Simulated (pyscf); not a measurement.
`[F][CH]1[CH]([F])[C]1([F])[F]` → `[F][CH]=[CH][F]` + `[F][C][F]` [singlet], a cycloreversion (singlet surface; C–C, C–C broken, none formed). PySCF, gas phase, ωB97X-D3(BJ)/def2-SVP geometries. Energies in kcal/mol from the reactant's lowest minimum found.

GFN2-xTB: tblite. 

Task: In single points GFN2-xTB puts the saddle at 57.8 kcal/mol and the reaction energy at +69.8 kcal/mol. Should these be trusted to within a few kcal/mol? Compare with ωB97M-D3(BJ)/def2-TZVP.

Result: ωB97M-D3(BJ)/def2-TZVP gives ΔE‡ = 53.6 kcal/mol and ΔE = +39.8 kcal/mol. GFN2-xTB lies 4.2 kcal/mol over it in the barrier and 30.0 kcal/mol over it in the reaction energy, so on this step it does not hold to within 3.0 kcal/mol. At GFN2-xTB this geometry lies under one side, so its ΔE‡ may be no barrier of that level. ωB97M-D3(BJ)/def2-TZVP has limits of its own. The saddle has the fluorines of its two CHF groups cis, while the reactant's lowest minimum and the F–CH=CH–F used for ΔE are trans, so ΔE‡ and ΔE belong to different stereoisomers. On the reactant side the descent ends in the cis ring (no frequency run), 2.6 kcal/mol over the trans ring and 54.8 kcal/mol under the saddle at ωB97X-D3(BJ)/def2-TZVP. At ωB97X-D3(BJ)/def2-TZVP the barrier from the zero used here is 57.4 kcal/mol. cyclic C₃H₂F₄ (SMILES FC1C(F)C1(F)F) lies 17.0 kcal/mol over its isomer F–CH=C(F)–CH(F)–F (electronic energy, ωB97M-D3(BJ)/def2-TZVP). F–CH=CH–F lies 11.0 kcal/mol over its isomer H₂C=C(F)–F (electronic energy, ωB97M-D3(BJ)/def2-TZVP). This is the saddle that the search found; another between the same sides may lie lower. One closed-shell reference is unstable to symmetry breaking; treat the single-reference values with care.
